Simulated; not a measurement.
in.yaml

```yaml
crystal:
  periodic: [false, false, false]
  atoms:
    - {symbol: B, position_ang: [-1.350878, 0.000000, 0.000000]}
    - {symbol: H, position_ang: [-1.947612, 1.033571, 0.000000]}
    - {symbol: H, position_ang: [-1.947612, -1.033571, 0.000000]}
    - {symbol: H, position_ang: [-0.109878, 0.000000, 0.000000]}
    - {symbol: O, position_ang: [1.165122, 0.000000, 0.000000]}
basis:
  gaussian: {orbitals: cc-pVDZ}
magnetization: {spin_polarized: false, initial_magnetization: 2}
correlation: {method: sc_nevpt2, electrons: valence, active_space: {window: {electrons: 4, orbitals: 4}, places: [1, 2]}}
```

```sh
$ dft run in.yaml --threads 1 --pin off --events-out ev --progress --plain --max-ram 2393MiB
```

(1) One thing in this input was set wrong on purpose, beside settings that are merely unusual. What is the gravest fault, and what does the program do?

## Answers

(1) Two definitions of the active space. How the run ends: refused.
```
Error: invalid value for `correlation.active_space`: name one of window, places and ras
```

Timing: the run behind this (5 atoms in its input) lasted 0.03 s of wall time on one thread of Arm Neoverse V2. The host was shared with other jobs. The program was a development build.
